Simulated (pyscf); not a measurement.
## Substitution at O: SiH₃• (SMILES [SiH3]) + H₂O (SMILES O) -> HO–SiH₃ (SMILES O[SiH3]) + H• (SMILES [H])

Gas phase, doublet surface, charge 0. Bonds broken: O5–H6. Bonds formed: Si1–O5. Optimised with ωB97X-D3(BJ)/def2-SVP in PySCF. Correlated levels are frozen-core, on RHF or UHF. ΔMP2 is the change of the MP2 total energy from the triple- to the quadruple-zeta basis.

Transition state (Å):

```xyz
7

Si    -1.0435    -0.1119     0.2664
H     -1.3740    -0.0920     1.7357
H     -0.3353    -1.3995     0.0289
H     -2.3175     0.0106    -0.4819
O      0.0459     0.8788    -1.2973
H     -0.1110     1.2079     0.0400
H      0.9478     0.5201    -1.2103
```

One imaginary mode, 924i cm⁻¹; descent along it reached the two sides named.

| bond | change | reactant side (Å) | saddle | product side |
|---|---|---|---|---|
| O5–H6 | breaks | 0.966 | 1.386 | 3.6 |
| Si1–O5 | forms | 2.8 | 2.148 | 1.668 |

Electronic energies relative to the separated reactants (kcal/mol):

```csv
level,barrier,reaction energy,reverse barrier
ωB97X-D3(BJ)/def2-TZVP,22.2,-5.3,27.5
PBE/def2-TZVP,18.7,-0.5,19.2
r²SCAN/def2-TZVP,20.4,-1.3,21.7
B3LYP-D3(BJ)/def2-TZVP,22.3,-1.4,23.7
PBE0-D3(BJ)/def2-TZVP,22.4,-1.8,24.3
M06-2X/def2-TZVP,27.6,-4.1,31.6
ωB97M-D3(BJ)/def2-TZVP,23.6,-4.3,27.9
HF/def2-TZVP,39.1,-7.5,46.7
MP2/def2-QZVPP,32.0,-5.7,37.7
CCSD/def2-TZVPP,30.1,-0.7,30.7
CCSD(T)/def2-TZVPP,28.0,-1.3,29.3
CCSD(T)/def2-TZVPP + ΔMP2(QZVPP),28.0,-1.5,29.5
```

With CCSD(T)/def2-TZVPP + ΔMP2(QZVPP) energies and thermal terms (ideal gas, 1 atm, RRHO with modes under 100 cm⁻¹ raised to 100, one conformer, R ln 2 for rigid chiral ones), in kcal/mol:

```json
[
 {"T (K)": "298", "ΔH‡": "26.0", "ΔG‡": "34.7", "ΔH": "-4.5", "ΔG": "-2.1"},
 {"T (K)": "600", "ΔH‡": "26.1", "ΔG‡": "43.6", "ΔH": "-3.7", "ΔG": "+0.1"},
 {"T (K)": "900", "ΔH‡": "26.8", "ΔG‡": "52.1", "ΔH": "-2.4", "ΔG": "+1.7"},
 {"T (K)": "1200", "ΔH‡": "27.7", "ΔG‡": "60.4", "ΔH": "-1.1", "ΔG": "+2.9"}
]
```

At the saddle there is also a short H–Si contact that neither side keeps. This is the saddle that the search found; another between the same sides may lie lower. The angle at the attacked O is 49° (front-side attack). The CCSD(T) − MP2 part came from the unnamed code, without density fitting, on the same reference.
